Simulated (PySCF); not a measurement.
# One shape, several levels: C5H12S (neopentyl mercaptan)

We compute a comparison of 6 runs (BLYP/6-31G*, PBE/6-31G*, SVWN5/6-31G*, TPSS/6-31G*, revPBE/6-31G*, CCSD(T)/6-31G*) of C5H12S (neopentyl mercaptan). Input form: a Python script.

The results are computed with PySCF 2.14.0.

### 1 Starting point

C5H12S has 18 atoms, charge 0, and is taken as a singlet. As SMILES, `CC(C)(C)CS`. The coordinates come from a GFN2-xTB relaxation. This is one conformer, not always the lowest.

Some bond lengths: C1–C2 1.530 Å, C2–C3 1.532 Å, C2–C4 1.528 Å, C2–C5 1.533 Å, C5–S6 1.826 Å, C1–H7 1.087 Å, C1–H8 1.088 Å, C1–H9 1.089 Å, C3–H10 1.088 Å, C3–H11 1.087 Å, C3–H12 1.088 Å, C4–H13 1.088 Å, C4–H14 1.087 Å, C4–H15 1.087 Å, C5–H16 1.090 Å, C5–H17 1.090 Å. Some angles: C1–C2–C3 109.3°, C1–C2–C4 109.8°, C1–C2–C5 110.7°, C3–C2–C4 109.7°, C3–C2–C5 107.4°, C4–C2–C5 109.9°, C2–C5–S6 115.3°, C2–C1–H7 110.1°, C2–C1–H8 110.8°, C2–C1–H9 110.8°.

### 2 A single-point energy at BLYP/6-31G(d) (spherical functions) (run 1)

The input, start.xyz:

```xyz
18

C     -0.645590    -1.304610    -0.257370
C      0.189590    -0.041280    -0.042770
C      1.554380    -0.429680     0.535380
C      0.381610     0.685480    -1.373510
C     -0.487420     0.891950     0.968280
S     -2.143560     1.493740     0.487780
H     -0.109120    -2.002380    -0.895860
H     -1.590570    -1.066480    -0.740710
H     -0.850300    -1.798520     0.691160
H      2.162340     0.453930     0.716540
H      2.085710    -1.073750    -0.161160
H      1.436930    -0.964740     1.475420
H      1.026020     1.552630    -1.246440
H      0.835770     0.022490    -2.105540
H     -0.575580     1.024940    -1.762300
H     -0.586720     0.410010     1.941170
H      0.100610     1.802090     1.087800
H     -2.784090     0.344180     0.682110
```

The input, job.py:

```python
from pyscf import gto, dft

molecule = gto.Mole()
molecule.atom = 'start.xyz'
molecule.basis = '6-31g*'
molecule.max_memory = 1860
molecule.verbose = 3
molecule.charge = 0
molecule.build()

myscf = dft.RKS(molecule, xc='blyp')
myscf.grids.level = 5
myscf.conv_tol = 1e-10
myscf.kernel()
if not myscf.converged:
    myscf = myscf.newton().run(myscf.mo_coeff, myscf.mo_occ)

e_final = myscf.e_tot
print(f'total energy: {e_final:.8f} hartree')
```

Started as:

```
OMP_NUM_THREADS=1 python job.py
```

The program printed:

```text
converged SCF energy = -595.773096992415
total energy: -595.77309699 hartree
```

Wall time 82 s (1 thread of Intel Xeon at 2.50GHz (Skylake/Cascade Lake), shared host); peak memory 0.63 GiB.

### 3 The energy at PBE/6-31G(d) (spherical functions) (run 2)

start.xyz, as its differences from that of step 2:

```diff
@@ -1,3 +1,3 @@
 18
-
+C5H12S
 C     -0.645590    -1.304610    -0.257370
```

The input, run.py:

```python
from pyscf import gto, dft

mol = gto.M(
    atom='start.xyz',
    charge=0,
    verbose=3,
    basis='6-31g*',
    max_memory=1860,
)

mf = dft.RKS(mol, xc='pbe')
mf.conv_tol = 1e-10
mf.grids.level = 5
mf.kernel()
if not mf.converged:
    mf = mf.newton().run(mf.mo_coeff, mf.mo_occ)

etot = mf.e_tot
print('E = %.10f Eh' % etot)
```

Started as:

```
OMP_NUM_THREADS=1 python run.py
```

The program printed:

```text
converged SCF energy = -595.459492002312
E = -595.4594920023 Eh
```

It took 88 s on 1 thread of Intel Xeon at 2.50GHz (Skylake/Cascade Lake), shared host; peak memory 0.63 GiB.

Runs 3 to 5 aren't shown in full; the table further down has their settings and results.

### 4 The energy at CCSD(T)/6-31G(d) (spherical functions) (run 6)

The input, calc.py:

```python
from pyscf import gto, scf, cc

mol = gto.Mole()
mol.atom = [
    ('C', (-0.645590, -1.304610, -0.257370)),
    ('C', (0.189590, -0.041280, -0.042770)),
    ('C', (1.554380, -0.429680, 0.535380)),
    ('C', (0.381610, 0.685480, -1.373510)),
    ('C', (-0.487420, 0.891950, 0.968280)),
    ('S', (-2.143560, 1.493740, 0.487780)),
    ('H', (-0.109120, -2.002380, -0.895860)),
    ('H', (-1.590570, -1.066480, -0.740710)),
    ('H', (-0.850300, -1.798520, 0.691160)),
    ('H', (2.162340, 0.453930, 0.716540)),
    ('H', (2.085710, -1.073750, -0.161160)),
    ('H', (1.436930, -0.964740, 1.475420)),
    ('H', (1.026020, 1.552630, -1.246440)),
    ('H', (0.835770, 0.022490, -2.105540)),
    ('H', (-0.575580, 1.024940, -1.762300)),
    ('H', (-0.586720, 0.410010, 1.941170)),
    ('H', (0.100610, 1.802090, 1.087800)),
    ('H', (-2.784090, 0.344180, 0.682110)),
]
mol.verbose = 4
mol.max_memory = 1860
mol.basis = '6-31g*'
mol.build()

mf = scf.RHF(mol)
mf.conv_tol = 1e-10
mf.kernel()
if not mf.converged:
    mf = mf.newton().run(mf.mo_coeff, mf.mo_occ)

mycc = cc.CCSD(mf, frozen=10)
mycc.kernel()
e_t = mycc.ccsd_t()
e_tot = mycc.e_tot + e_t
print('Final energy', e_tot)
```

Started as:

```
OMP_NUM_THREADS=1 python calc.py
```

The program printed:

```text
PySCF version 2.14.0

[... 74 lines left out ...]
converged SCF energy = -593.834374510662
[... 1 line left out ...]
******** <class 'pyscf.cc.ccsd.CCSD'> ********
CC2 = 0
CCSD nocc = 19, nmo = 102
frozen orbitals 10
max_cycle = 50
direct = 0
conv_tol = 1e-07
conv_tol_normt = 1e-05
diis_space = 6
diis_start_cycle = 0
diis_start_energy_diff = 1e+09
Init t2, MP2 energy = -594.614431306576  E_corr(MP2) -0.780056795913272
Init E_corr(CCSD) = -0.780056795913415
cycle = 1  E_corr(CCSD) = -0.829323518970428  dE = -0.0492667231  norm(t1,t2) = 0.0677844
cycle = 2  E_corr(CCSD) = -0.849933821263111  dE = -0.0206103023  norm(t1,t2) = 0.0203276
cycle = 3  E_corr(CCSD) = -0.855988347840582  dE = -0.00605452658  norm(t1,t2) = 0.00793237
cycle = 4  E_corr(CCSD) = -0.857349848989527  dE = -0.00136150115  norm(t1,t2) = 0.00209936
cycle = 5  E_corr(CCSD) = -0.857280980077118  dE = 6.88689124e-05  norm(t1,t2) = 0.000569681
cycle = 6  E_corr(CCSD) = -0.857254895412388  dE = 2.60846647e-05  norm(t1,t2) = 0.000139372
cycle = 7  E_corr(CCSD) = -0.857261846688768  dE = -6.95127638e-06  norm(t1,t2) = 5.23406e-05
cycle = 8  E_corr(CCSD) = -0.857263764397909  dE = -1.91770914e-06  norm(t1,t2) = 1.54932e-05
cycle = 9  E_corr(CCSD) = -0.857262700544966  dE = 1.06385294e-06  norm(t1,t2) = 6.10549e-06
cycle = 10  E_corr(CCSD) = -0.857262701386881  dE = -8.4191476e-10  norm(t1,t2) = 2.29101e-06
CCSD converged
E(CCSD) = -594.6916372120493  E_corr = -0.8572627013868812
CCSD(T) correction = -0.0255783341337362
Final energy -594.717215546183
```

It took 3.1 min on 1 thread of Intel Xeon at 2.50GHz (Skylake/Cascade Lake), shared host; peak memory 1 GiB.

### 5 The series

| run | level | integration grid | frozen core orbitals | energy (Eh) | dipole moment (D) of the reference | HOMO energy (eV) | LUMO energy (eV) | wall time |
| --- | --- | --- | --- | --- | --- | --- | --- | --- |
| 1 | BLYP/6-31G* (spherical functions) | 5 | – | -595.773097 | 1.73 | -5.13 | 0.29 | 82 s |
| 2 | PBE/6-31G* (spherical functions) | 5 | – | -595.459492 | 1.81 | -5.32 | 0.16 | 88 s |
| 3 | SVWN5/6-31G* (spherical functions) | 5 | – | -592.659402 | 1.84 | -5.41 | -0.03 | 47 s |
| 4 | TPSS/6-31G* (spherical functions) | 5 | – | -595.984819 | 1.83 | -5.45 | 0.34 | 2.3 min |
| 5 | revPBE/6-31G* (spherical functions) | 5 | – | -595.780579 | 1.81 | -5.28 | 0.25 | 87 s |
| 6 | CCSD(T)/6-31G* (spherical functions) | – | 10 | -594.717216 | 1.84 | -9.54 | 4.81 | 3.1 min |

### 6 Outcome

```
                                           quantity          value
                                run 6: total energy  -594.71722 Eh
        run 6: dipole moment (Hartree–Fock density)         1.84 D
         run 6: HOMO energy (Hartree–Fock orbitals)       -9.54 eV
         run 6: LUMO energy (Hartree–Fock orbitals)        4.81 eV
       run 6: HOMO–LUMO gap (Hartree–Fock orbitals)       14.35 eV
run 6: correlation energy (10 core orbitals frozen)     -882.8 mEh
                              run 6: (T) correction     -25.58 mEh
                               run 6: T1 diagnostic          0.008
```

Over runs 1, 2, 3, 4, 5 the dipole moment (its size) runs from 1.73 D (BLYP/6-31G*) to 1.84 D (SVWN5/6-31G*). Over runs 1, 2, 3, 4, 5 the HOMO–LUMO gap runs from 5.39 eV (SVWN5/6-31G*) to 5.79 eV (TPSS/6-31G*). Totals of different functionals can't be ranked against each other. All runs together took 10 min, the longest 3.1 min.
